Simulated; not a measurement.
# How the surface energy of the (10-10) face of hcp Ru moves with the method

No measured value is used here.

```json
[
 {"level (code)": "PBE", "value (J/m²)": "2.98"},
 {"level (code)": "PBEsol", "value (J/m²)": "3.42"},
 {"level (code)": "r²SCAN", "value (J/m²)": "3.22"}
]
```

Computed faces are unreconstructed. Each level is taken at its own relaxed cell. The program's density-functional and Hartree–Fock values are scalar-relativistic unless marked +SOC, with PAW data made under PBE.

The program is a first-principles code.
